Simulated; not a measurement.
Input file:

```yaml
crystal:
  periodic: [false, false, false]
  atoms:
    - {symbol: Hf, position_ang: [0.000153, 0.002060, 0.384576]}
    - {symbol: Si, position_ang: [-0.000680, -0.014083, -2.223208]}
    - {symbol: H, position_ang: [0.047284, 1.279104, -3.092033]}
    - {symbol: H, position_ang: [-0.055493, -1.251464, -3.062231]}
basis:
  gaussian: {orbitals: def2-SVP}
total_charge: 1
magnetization: {spin_polarized: false, initial_magnetization: 4}
correlation: {active_space: {ras: {orbitals: [2, 4, 45], electrons: 8, max_holes: 2, max_particles: 2}, fixed_orbitals: true}}
scf: {lower_state_search: off}
output: {forces: true}
```

```sh
$ dft run in.yaml --threads 1 --pin off --events-out ev --progress --plain --max-ram 2393MiB
```

(1) What does the program do with this input?

Answers

(1) Refused. The input was made wrong on purpose (multiplicity of wrong parity), so the run isn't a sound calculation of what was asked.
```
Error: a molecule whose nuclei and cores have a total charge of 28 cannot have a net charge of 1 together with 4 unpaired electrons
```

The calculation behind this (4 atoms in its input) lasted 0.03 s of wall time on one thread of Arm Neoverse V1. The host was shared, and the program was a development build.
